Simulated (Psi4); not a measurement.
# UB3LYP/pcseg-2 (sweep point 10) run of [NH3]+ (SMILES [NH3+])

Aim: the vertical electron affinity of [NH3]+ at UB3LYP/pcseg-2 (sweep point 10), from 2 runs. 

The calculation is run with Psi4 1.11.

### Step 1. The molecule

The species is [NH3]+ (4 atoms), meant as a doublet with charge +1. SMILES: `[NH3+]`. The shape is that of a GFN2-xTB optimisation.

Bond lengths: N1–H2 1.028 Å, N1–H3 1.028 Å, N1–H4 1.028 Å. Angles: H2–N1–H3 120.0°, H2–N1–H4 120.0°, H3–N1–H4 120.0°.

### Step 2. The energy at UB3LYP/pcseg-2 (sweep point 10)

The input, calc.in:

```
memory 1600 MB

molecule molecule1 {
  1 2
  N      0.000140    -0.000820    -0.000330
  H      0.510700    -0.238750     0.859300
  H     -0.995460    -0.239520    -0.089810
  H      0.484620     0.479080    -0.769160
  units angstrom
  symmetry c1
}

set basis pcseg-2
set reference uks
set puream true
set scf_type pk
set dft_radial_points 99
set dft_spherical_points 590
set maxiter 150

e = energy('b3lyp')
print_variables()
```

Command:

```
$ psi4 -i calc.in -o calc.out -n 1
```

calc.out:

```text
[...]
  Running in c1 symmetry.
[...]
  Nuclear repulsion =   11.704920460444230
[...]
  Multiplicity = 2
[...]
  Nalpha       = 5
  Nbeta        = 4
[...]
    Number of basis functions: 72
[...]
   @UKS iter   1:   -56.16644564806052   -4.01972e-02   4.92858e-03 DIIS/ADIIS
[...]
   @UKS iter   6:   -56.21420605911941   -3.08672e-07   5.07632e-07 DIIS
[...]
   @S^2 Observed:                7.536744173E-01
[...]
    Orbital Energies [Eh]
    ---------------------
    Alpha Occupied:
       1A    -14.759703     2A     -1.264345     3A     -0.875403
       4A     -0.875335     5A     -0.715029
    Alpha Virtual:
       6A     -0.250011     7A     -0.165813     8A     -0.165802
       9A     -0.050583    10A     -0.050525    11A     -0.021306
      12A     -0.019226    13A      0.129226    14A      0.129235
      15A      0.142460    16A      0.374123    17A      0.374210
      18A      0.652211    19A      0.671928    20A      0.671988
      21A      0.765321    22A      0.779155    23A      0.815827
      24A      0.815902    25A      0.910753    26A      1.205588
[...]
  @UKS Final Energy:   -56.21420605911941
   => Energetics <=
    Nuclear Repulsion Energy =             11.7049204604442298
    One-Electron Energy =                 -95.2051585303469778
    Two-Electron Energy =                  33.5156528522292376
    DFT Exchange-Correlation Energy =      -6.2296208414459029
    Empirical Dispersion Energy =           0.0000000000000000
    VV10 Nonlocal Energy =                  0.0000000000000000
    Total Energy =                        -56.2142060591194124
[...]
 Multipole Moments:
 ------------------------------------------------------------------------------------
     Multipole            Electronic (a.u.)      Nuclear  (a.u.)        Total (a.u.)
 ------------------------------------------------------------------------------------
 L = 1.  Multiply by 2.5417464519 to convert [e a0] to [Debye]
 Dipole X            :          0.0001200           -0.0004319           -0.0003119
 Dipole Y            :         -0.0009165            0.0025217            0.0016052
 Dipole Z            :         -0.0003387            0.0010179            0.0006792
 Magnitude           :                                                    0.0017707
[...]
```

It took 9.6 s on 1 thread of AMD EPYC 7R43 (Zen 3), shared host; peak memory 0.74 GiB.

### Step 3. Singlet neutral NH3

The input, job.dat:

```
memory 1600 MB

molecule {
  0 1
  N      0.000140    -0.000820    -0.000330
  H      0.510700    -0.238750     0.859300
  H     -0.995460    -0.239520    -0.089810
  H      0.484620     0.479080    -0.769160
  symmetry c1
}

set basis pcseg-2
set puream true
set scf_type pk
set dft_radial_points 99
set dft_spherical_points 590

result, w = energy("b3lyp", return_wfn=True)
```

Command:

```
$ psi4 -i job.dat -o job.out -n 1
```

job.out:

```text
[...]
  Running in c1 symmetry.
[...]
  Nuclear repulsion =   11.704920460444230
[...]
  Multiplicity = 1
[...]
  Nalpha       = 5
  Nbeta        = 5
[...]
    Number of basis functions: 72
[...]
   @RKS iter   1:   -56.29268605438511   -1.66438e-01   1.17249e-02 ADIIS/DIIS
[...]
   @RKS iter   6:   -56.58003698375573   -1.84172e-08   1.41296e-07 DIIS
[...]
    Orbital Energies [Eh]
    ---------------------
    Doubly Occupied:
       1A    -14.288346     2A     -0.826372     3A     -0.474269
       4A     -0.474199     5A     -0.239871
[...]
  @RKS Final Energy:   -56.58003698375573
   => Energetics <=
    Nuclear Repulsion Energy =             11.7049204604442298
    One-Electron Energy =                 -99.3067258601244305
    Two-Electron Energy =                  37.4999345832052882
    DFT Exchange-Correlation Energy =      -6.4781661672808202
    Empirical Dispersion Energy =           0.0000000000000000
    VV10 Nonlocal Energy =                  0.0000000000000000
    Total Energy =                        -56.5800369837557326
[...]
 Multipole Moments:
 ------------------------------------------------------------------------------------
     Multipole            Electronic (a.u.)      Nuclear  (a.u.)        Total (a.u.)
 ------------------------------------------------------------------------------------
 L = 1.  Multiply by 2.5417464519 to convert [e a0] to [Debye]
 Dipole X            :         -0.0000322           -0.0004319           -0.0004640
 Dipole Y            :         -0.0005198            0.0025217            0.0020019
 Dipole Z            :         -0.0001634            0.0010179            0.0008545
 Magnitude           :                                                    0.0022256
[...]
```

It took 6.6 s on 1 thread of AMD EPYC 7R43 (Zen 3), shared host; peak memory 0.74 GiB.

### Step 4. Results

At UB3LYP/pcseg-2 (sweep point 10):

| quantity | value |
| --- | --- |
| doublet [NH3]+: total energy | -56.21421 Eh |
| doublet [NH3]+: HOMO energy (highest over α and β) | -19.46 eV |
| doublet [NH3]+: LUMO energy (lowest over α and β) | -13.40 eV |
| doublet [NH3]+: ⟨S²⟩ | 0.754 |
| singlet neutral NH3: total energy | -56.58004 Eh |
| singlet neutral NH3: dipole moment | 0.01 D |
| singlet neutral NH3: HOMO energy | -6.53 eV |
| singlet neutral NH3: LUMO energy | 0.22 eV |
| singlet neutral NH3: HOMO–LUMO gap | 6.74 eV |
| vertical electron affinity (to the singlet neutral) | 9.955 eV |

**Reading.** At fixed nuclei the extra electron is bound by 9.95 eV (960 kJ/mol).
